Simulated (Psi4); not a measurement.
# H2SO2 (SMILES O=[SH2]=O): wB97M-V/def2-TZVPP (sweep point 4)

What is the vertical singlet–triplet gap of H2SO2 at wB97M-V/def2-TZVPP (sweep point 4)? The job is set up through a Python script.

Program for the calculation: Psi4 1.11.

### Step 1. The system as given

H2SO2: 5 atoms, total charge 0, spin state singlet. As SMILES, `O=[SH2]=O`. The coordinates come from a GFN2-xTB relaxation.

Bond lengths: O1–S2 1.425 Å, S2–O3 1.425 Å, S2–H4 1.399 Å, S2–H5 1.399 Å. Angles: O1–S2–O3 121.4°, O1–S2–H4 107.9°, O1–S2–H5 107.9°, O3–S2–H4 107.9°, O3–S2–H5 107.9°, H4–S2–H5 102.1°.

### Step 2. A single-point energy at wB97M-V/def2-TZVPP (sweep point 4)

job.py reads:

```python
import psi4

psi4.set_memory(1600000000)
psi4.set_num_threads(1)
psi4.set_output_file('h2o2s.out', False)

molecule = psi4.geometry("""
0 1
O     -0.986390     0.275820     1.043450
S      0.013430    -0.014140     0.070290
O      1.269430    -0.576280     0.440760
H     -0.558620    -0.842170    -0.901330
H      0.262150     1.156770    -0.653170
symmetry c1
""")

options = {'basis': 'def2-TZVPP', 'puream': True, 'scf_type': 'pk', 'dft_radial_points': 99, 'dft_spherical_points': 590}
psi4.set_options(options)

E, wfn = psi4.energy('wb97m-v', molecule=molecule, return_wfn=True)
print(f'total energy {E:.8f} hartree = {E * 27.211386:.5f} eV')
for k, v in sorted(psi4.core.scalar_variables().items()):
    print(f'{k:45s} {v:18.10f}')
```

Launch:

```bash
$ python job.py
```

h2o2s.out, cut to the lines that bear on the results:

```text
[...]
  Running in c1 symmetry.
[...]
  Nuclear repulsion =  128.453435721943805
[...]
  Multiplicity = 1
[...]
  Nalpha       = 17
  Nbeta        = 17
[...]
    Number of basis functions: 132
[...]
   @RKS iter   1:  -549.51738814507087    4.76772e-01   6.55355e-03 ADIIS/DIIS
[...]
   @RKS iter   8:  -549.80055907506312   -1.05029e-07   4.56304e-07 DIIS
[...]
    Orbital Energies [Eh]
    ---------------------
    Doubly Occupied:
       1A    -89.395160     2A    -19.347693     3A    -19.347674
       4A     -8.296856     5A     -6.206293     6A     -6.205725
       7A     -6.204818     8A     -1.266294     9A     -1.163424
      10A     -0.825833    11A     -0.675213    12A     -0.622075
      13A     -0.579408    14A     -0.472016    15A     -0.465150
      16A     -0.445736    17A     -0.427158
[...]
  @RKS Final Energy:  -549.80055907506312
   => Energetics <=
    Nuclear Repulsion Energy =            128.4534357219438050
    One-Electron Energy =               -1012.0843571347143097
    Two-Electron Energy =                 366.5238263240645438
    DFT Exchange-Correlation Energy =     -32.8326781226496109
    Empirical Dispersion Energy =           0.0000000000000000
    VV10 Nonlocal Energy =                  0.1392141362924082
    Total Energy =                       -549.8005590750631200
[...]
 Multipole Moments:
 ------------------------------------------------------------------------------------
     Multipole            Electronic (a.u.)      Nuclear  (a.u.)        Total (a.u.)
 ------------------------------------------------------------------------------------
 L = 1.  Multiply by 2.5417464519 to convert [e a0] to [Debye]
 Dipole X            :          0.1701867           -0.4111230           -0.2409363
 Dipole Y            :         -0.1801296            0.4362153            0.2560857
 Dipole Z            :          0.8919420           -2.1556109           -1.2636688
 Magnitude           :                                                    1.3116742
[...]
```

Standard output:

```text
total energy -549.80055908 hartree = -14960.83524 eV
CURRENT ENERGY                                   -549.8005590751
CURRENT REFERENCE ENERGY                         -549.8005590751
DD SOLVATION ENERGY                                 0.0000000000
DFT FUNCTIONAL TOTAL ENERGY                      -549.8005590751
DFT TOTAL ENERGY                                 -549.8005590751
DFT VV10 ENERGY                                     0.1392141363
DFT XC ENERGY                                     -32.8326781226
GRID ELECTRONS ALPHA                               16.9999999397
GRID ELECTRONS BETA                                16.9999999397
GRID ELECTRONS TOTAL                               33.9999998795
NUCLEAR REPULSION ENERGY                          128.4534357219
ONE-ELECTRON ENERGY                             -1012.0843571347
PCM POLARIZATION ENERGY                             0.0000000000
PE ENERGY                                           0.0000000000
SCF ITERATION ENERGY                             -549.8005590751
SCF ITERATIONS                                      8.0000000000
SCF TOTAL ENERGY                                 -549.8005590751
TWO-ELECTRON ENERGY                               366.5238263241
XC GRID RADIAL POINTS                              99.0000000000
XC GRID SPHERICAL POINTS                          590.0000000000
XC GRID TOTAL POINTS                           278258.0000000000
```

Run time: 1.9 min. Hardware: 1 thread of Intel Xeon Platinum 8375C at 2.90GHz (Ice Lake), shared host; peak memory 1.2 GiB.

### Step 3. The triplet at the same level

job.py reads:

```python
import psi4

psi4.set_memory(1600000000)
psi4.set_num_threads(1)
psi4.core.set_output_file('h2o2s.out', False)

m = psi4.geometry("""
0 3
O     -0.986390     0.275820     1.043450
S      0.013430    -0.014140     0.070290
O      1.269430    -0.576280     0.440760
H     -0.558620    -0.842170    -0.901330
H      0.262150     1.156770    -0.653170
symmetry c1
""")

psi4.set_options({
    'basis': 'def2-TZVPP',
    'reference': 'uks',
    'puream': True,
    'scf_type': 'pk',
    'dft_radial_points': 99,
    'dft_spherical_points': 590,
    'maxiter': 150,
})

energy_value = psi4.energy('wb97m-v')
print('E =', round(energy_value, 9))
```

Launch:

```bash
$ python job.py
```

h2o2s.out, cut to the lines that bear on the results:

```text
[...]
  Running in c1 symmetry.
[...]
  Nuclear repulsion =  128.453435721943805
[...]
  Multiplicity = 3
[...]
  Nalpha       = 18
  Nbeta        = 16
[...]
    Number of basis functions: 132
[...]
   @UKS iter   1:  -549.24988301693645    7.44278e-01   6.17021e-03 ADIIS/DIIS
[...]
   @UKS iter  18:  -549.54794136904593   -3.58405e-08   1.49945e-07 DIIS
[...]
   @S^2 Observed:                2.009465626E+00
[...]
    Orbital Energies [Eh]
    ---------------------
    Alpha Occupied:
       1A    -89.383987     2A    -19.422665     3A    -19.422649
       4A     -8.298849     5A     -6.208241     6A     -6.205711
       7A     -6.205696     8A     -1.323898     9A     -1.227635
      10A     -0.869029    11A     -0.724206    12A     -0.676085
      13A     -0.637036    14A     -0.541250    15A     -0.531772
      16A     -0.507333    17A     -0.493962    18A     -0.182679
    Alpha Virtual:
      19A      0.073010    20A      0.077274    21A      0.098392
      22A      0.242263    23A      0.268709    24A      0.311411
      25A      0.324630    26A      0.362127    27A      0.393041
[...]
  @UKS Final Energy:  -549.54794136904593
   => Energetics <=
    Nuclear Repulsion Energy =            128.4534357219438050
    One-Electron Energy =               -1010.7458216012657886
    Two-Electron Energy =                 365.3882309555922916
    DFT Exchange-Correlation Energy =     -32.7825658056055005
    Empirical Dispersion Energy =           0.0000000000000000
    VV10 Nonlocal Energy =                  0.1387793602892761
    Total Energy =                       -549.5479413690459296
[...]
 Multipole Moments:
 ------------------------------------------------------------------------------------
     Multipole            Electronic (a.u.)      Nuclear  (a.u.)        Total (a.u.)
 ------------------------------------------------------------------------------------
 L = 1.  Multiply by 2.5417464519 to convert [e a0] to [Debye]
 Dipole X            :          0.3286814           -0.4111230           -0.0824416
 Dipole Y            :         -0.3467499            0.4362153            0.0894654
 Dipole Z            :          1.7207521           -2.1556109           -0.4348588
 Magnitude           :                                                    0.4515560
[...]
```

The script printed:

```text
E = -549.547941369
```

Run time: 4.4 min. Hardware: 1 thread of Intel Xeon Platinum 8375C at 2.90GHz (Ice Lake), shared host; peak memory 1.2 GiB.

### Step 4. Results

Level: wB97M-V/def2-TZVPP (sweep point 4).

| quantity | value |
| --- | --- |
| singlet: total energy | -549.80056 Eh |
| singlet: dipole moment | 3.33 D |
| singlet: HOMO energy | -11.62 eV |
| singlet: LUMO energy | 1.38 eV |
| singlet: HOMO–LUMO gap | 13.00 eV |
| triplet: total energy | -549.54794 Eh |
| triplet: dipole moment | 1.15 D |
| triplet: HOMO energy (highest over α and β) | -4.97 eV |
| triplet: ⟨S²⟩ | 2.009 |
| vertical energy of the triplet above the singlet | 6.874 eV |

In words: At this shape the triplet lies 6.87 eV (159 kcal/mol) above the singlet.
